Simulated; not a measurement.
Results of LDA (PAW) for solid ammonia.

Settings: plane-wave cutoff 520 eV, 8×8×8 k mesh, Fermi–Dirac smearing 0.01 eV, scalar-relativistic PAW data made under PBE.

On both sides of the equilibrium volume: at 6.485 Å³/atom the pressure is 0.28 GPa and the direct gap at Γ 4.644 eV; at 6.750 Å³/atom they are -0.33 GPa and 4.494 eV. The fitted bulk modulus is 15.4 GPa.

Task: Work out the volume deformation potential of this gap and its pressure coefficient, in two ways.

Result: a_V = dE_g/d ln V = (4.494 − 4.644)/ln(6.750/6.485) = -3.75 eV. Since dP = −B d ln V, dE_g/dP = −a_V/B = 244 meV/GPa. Straight from the pressures: (4.644 − 4.494)/(0.28 − (-0.33)) = 246 meV/GPa. At this level and over this range the gap at Γ widens under pressure.
